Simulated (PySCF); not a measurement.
# CH4Si (triplet): open-shell or spin-flip excitations

Aim: compute the open-shell or spin-flip excitations of CH4Si (triplet) (`C[SiH]`).

Programs: PySCF 2.14.0, with routines of our own; each step states its level. All values are computed. Atoms count from 0.

### Step 1. The starting structure

6 atoms, charge 0, multiplicity 3; geometry from: GFN2-xTB.

### Step 2. Open-shell or spin-flip excitations: unrestricted TDA B3LYP/def2-SVPD

What the job is given:

```
{"job": {"kind": "uabs", "xc": "B3LYP", "basis": "def2-SVPD", "nstates": 10, "tda": true}, "charge": 0, "multiplicity": 3}
C     -0.597874    -0.025566    -0.046553
Si     1.226370    -0.494202    -0.304174
H     -0.852105    -0.038649     1.011412
H     -0.795237     0.974157    -0.428182
H     -1.257018    -0.718324    -0.559901
H      2.278986     0.304575     0.305823
```

Method: unrestricted TDA B3LYP/def2-SVPD, vertical, gas phase, core orbitals frozen in the response.

The run is started by

```sh
$ OMP_NUM_THREADS=1 python excited_run.py task.json out
```

This one command runs all jobs of the session in turn.

The program printed:

```text
coarse grid: 5192 points
cycle   1  E = -329.7329060034  dE = -6.414e-02  |g| = 2.182e-01  |ddm| = 1.825e+00
cycle   2  E = -329.7144969812  dE =  1.841e-02  |g| = 2.808e-01  |ddm| = 5.028e-01
cycle   3  E = -329.7606796772  dE = -4.618e-02  |g| = 1.856e-02  |ddm| = 2.900e-01
cycle   4  E = -329.7609741860  dE = -2.945e-04  |g| = 5.816e-03  |ddm| = 4.573e-02
cycle   5  E = -329.7610087635  dE = -3.458e-05  |g| = 1.290e-03  |ddm| = 1.537e-02
cycle   6  E = -329.7610108462  dE = -2.083e-06  |g| = 4.366e-04  |ddm| = 3.430e-03
final grid: 44624 points
cycle   7  E = -329.8050259059  dE = -7.801e-06  |g| = 2.451e-03  |ddm| = 1.511e-02
cycle   8  E = -329.8050229854  dE =  2.921e-06  |g| = 3.354e-03  |ddm| = 5.736e-03
cycle   9  E = -329.8050291576  dE = -6.172e-06  |g| = 7.838e-05  |ddm| = 3.281e-03
cycle  10  E = -329.8050291631  dE = -5.475e-09  |g| = 2.476e-05  |ddm| = 2.013e-04
cycle  11  E = -329.8050291636  dE = -5.368e-10  |g| = 5.818e-06  |ddm| = 6.054e-05
converged SCF energy = -329.8050291636

Static polarisability (au): isotropic 47.436, principal 42.412 44.832 55.064

<S^2> of the reference = 2.0020 (exact 2.0000)

Excitations
state   eV       nm        f      <S^2>   main configurations
  1   3.8164    324.9   0.02026   2.004   Ha->La 0.97
  2   4.4802    276.7   0.01530   2.003   Ha->L+1a 0.97
  3   4.6472    266.8   0.01379   2.023   Hb->Lb 0.98
  4   5.0836    243.9   0.06868   2.003   Ha->L+2a 0.94
  5   5.6451    219.6   0.01285   2.026   H-1a->La 0.81, Ha->L+3a 0.15
  6   5.7850    214.3   0.06761   2.011   Ha->L+3a 0.80, H-1a->La 0.14
  7   5.9525    208.3   0.00647   2.005   Ha->L+4a 0.59, Ha->L+5a 0.38
  8   6.0232    205.8   0.05408   2.006   Ha->L+5a 0.50, Ha->L+4a 0.31, Hb->L+1b 0.13
  9   6.1555    201.4   0.00506   2.019   Hb->L+1b 0.86
 10   6.3102    196.5   0.07954   2.024   H-1a->L+1a 0.92
```

Run time: 3.7 s. Hardware: 1 thread of Arm Neoverse V1, shared host; peak memory 0.32 GiB.

Key values:

| quantity | value |
| --- | --- |
| ⟨S²⟩ | 2.002 |

Löwdin spin populations:

| atom | value (e) |
| --- | --- |
| C0 | 0.24 |
| Si1 | 1.50 |
| H2 | 0.03 |
| H3 | 0.03 |
| H4 | 0.00 |
| H5 | 0.21 |

With diffuse functions Löwdin's scheme smears the spin, so small populations can have the wrong sign.

### Step 3. Open-shell or spin-flip excitations: collinear spin-flip TDA M06-2X/def2-SVPD

What the job is given:

```
{"job": {"kind": "uabs", "xc": "M06-2X", "basis": "def2-SVPD", "nstates": 8, "spin_flip": true}, "charge": 0, "multiplicity": 3}
C     -0.597874    -0.025566    -0.046553
Si     1.226370    -0.494202    -0.304174
H     -0.852105    -0.038649     1.011412
H     -0.795237     0.974157    -0.428182
H     -1.257018    -0.718324    -0.559901
H      2.278986     0.304575     0.305823
```

With the program's defaults for keys left out, this is: collinear spin-flip TDA M06-2X/def2-SVPD, vertical, gas phase, core orbitals frozen in the response.

The program printed:

```text
coarse grid: 21480 points
cycle   1  E = -329.7202034267  dE = -4.428e-02  |g| = 1.390e-01  |ddm| = 1.746e+00
cycle   2  E = -329.7317514694  dE = -1.155e-02  |g| = 9.698e-02  |ddm| = 3.128e-01
cycle   3  E = -329.7374424620  dE = -5.691e-03  |g| = 2.615e-02  |ddm| = 1.414e-01
cycle   4  E = -329.7381127720  dE = -6.703e-04  |g| = 5.199e-03  |ddm| = 7.394e-02
cycle   5  E = -329.7381545079  dE = -4.174e-05  |g| = 1.921e-03  |ddm| = 1.878e-02
cycle   6  E = -329.7381607093  dE = -6.201e-06  |g| = 4.883e-04  |ddm| = 7.395e-03
final grid: 44624 points
cycle   7  E = -329.7380335498  dE = -1.612e-06  |g| = 7.440e-04  |ddm| = 9.025e-03
cycle   8  E = -329.7380336644  dE = -1.146e-07  |g| = 7.076e-04  |ddm| = 1.880e-03
cycle   9  E = -329.7380339352  dE = -2.708e-07  |g| = 7.043e-05  |ddm| = 7.975e-04
cycle  10  E = -329.7380339456  dE = -1.039e-08  |g| = 2.875e-05  |ddm| = 3.145e-04
cycle  11  E = -329.7380339471  dE = -1.457e-09  |g| = 6.855e-06  |ddm| = 1.108e-04
cycle  12  E = -329.7380339471  dE = -8.839e-11  |g| = 1.667e-06  |ddm| = 2.683e-05
converged SCF energy = -329.7380339471

<S^2> of the reference = 2.0034 (exact 2.0000)

Spin-flip excitations, energies against the reference
state   eV       nm        f      <S^2>   main configurations
  1  -1.6455        -   0.00000   0.060   Ha->Lb 0.95
  2  -0.8471   1552.9   0.00132   1.952   H-1a->Lb 0.53, Ha->L+1b 0.43
  3   0.1245    700.5   0.04203   0.073   Ha->L+1b 0.54, H-1a->Lb 0.42
  4   2.1384    327.7   0.01264   0.138   H-1a->L+1b 0.90
  5   2.9899    267.5   0.01825   0.958   Ha->L+2b 0.86
  6   3.8086    227.3   0.15391   0.976   Ha->L+3b 0.53, Ha->L+4b 0.37
  7   3.9574    221.3   0.20355   0.995   Ha->L+4b 0.52, Ha->L+3b 0.37
  8   4.0559    217.5   0.00000   1.057   H-2a->Lb 0.94
```

It took 3.5 s on 1 thread of Arm Neoverse V1, shared host; peak memory 0.33 GiB.

The ⟨S²⟩ below is that of the reference state, of multiplicity 3.

In short:

| quantity | value |
| --- | --- |
| low spin less high spin | -0.798 eV |
| ⟨S²⟩ | 2.003 |

### Step 4. Open-shell or spin-flip excitations: unrestricted TDA LC-wPBE/def2-SVPD

What the job is given:

```
{"job": {"kind": "uabs", "xc": "LC-wPBE", "basis": "def2-SVPD", "nstates": 2, "tda": true}, "charge": 0, "multiplicity": 3}
C     -0.597874    -0.025566    -0.046553
Si     1.226370    -0.494202    -0.304174
H     -0.852105    -0.038649     1.011412
H     -0.795237     0.974157    -0.428182
H     -1.257018    -0.718324    -0.559901
H      2.278986     0.304575     0.305823
```

Method: unrestricted TDA LC-wPBE/def2-SVPD, vertical, gas phase, core orbitals frozen in the response.

The program printed:

```text
coarse grid: 5192 points
cycle   1  E = -329.5933354973  dE = -1.049e-01  |g| = 1.188e-01  |ddm| = 1.729e+00
cycle   2  E = -329.6091972202  dE = -1.586e-02  |g| = 4.520e-02  |ddm| = 2.805e-01
cycle   3  E = -329.6116628719  dE = -2.466e-03  |g| = 2.610e-02  |ddm| = 1.254e-01
cycle   4  E = -329.6124629596  dE = -8.001e-04  |g| = 7.058e-03  |ddm| = 6.330e-02
cycle   5  E = -329.6125694740  dE = -1.065e-04  |g| = 2.687e-03  |ddm| = 2.378e-02
cycle   6  E = -329.6125894073  dE = -1.993e-05  |g| = 8.892e-04  |ddm| = 1.058e-02
cycle   7  E = -329.6125915429  dE = -2.136e-06  |g| = 2.312e-04  |ddm| = 3.929e-03
final grid: 44624 points
cycle   8  E = -329.6677729474  dE = -9.663e-06  |g| = 1.772e-03  |ddm| = 1.416e-02
cycle   9  E = -329.6677737982  dE = -8.508e-07  |g| = 1.280e-03  |ddm| = 3.650e-03
cycle  10  E = -329.6677746325  dE = -8.343e-07  |g| = 8.217e-05  |ddm| = 1.459e-03
cycle  11  E = -329.6677746454  dE = -1.293e-08  |g| = 3.346e-05  |ddm| = 3.314e-04
cycle  12  E = -329.6677746482  dE = -2.782e-09  |g| = 1.446e-05  |ddm| = 1.476e-04
cycle  13  E = -329.6677746489  dE = -6.870e-10  |g| = 4.499e-06  |ddm| = 9.584e-05
converged SCF energy = -329.6677746489

Static polarisability (au): isotropic 45.462, principal 40.823 43.568 51.995

<S^2> of the reference = 2.0035 (exact 2.0000)

Excitations
state   eV       nm        f      <S^2>   main configurations
  1   4.4253    280.2   0.02786   2.007   Ha->La 0.65, Ha->L+4a 0.15, Ha->L+1a 0.15
  2   5.1493    240.8   0.00172   2.006   Ha->L+1a 0.45, Ha->L+2a 0.35, Ha->La 0.10
```

Wall time 4.5 s (1 thread of Arm Neoverse V1, shared host); peak memory 0.33 GiB.

From this job:

| quantity | value |
| --- | --- |
| ⟨S²⟩ | 2.003 |

### Step 5. What came out

| quantity | value |
| --- | --- |
| lowest and brightest state of nearly pure spin, of 10 (step 2, unrestricted TDA B3LYP/def2-SVPD) | 3.82 eV; 6.31 eV, f = 0.080 |
| low spin less high spin (step 3, collinear spin-flip TDA M06-2X/def2-SVPD) | -0.798 eV |
| lowest and brightest state of nearly pure spin, of 2 (step 4, unrestricted TDA LC-wPBE/def2-SVPD) | 4.43 eV; 4.43 eV, f = 0.028 |

The lowest state of nearly pure spin runs from 3.82 to 4.43 eV over the runs.
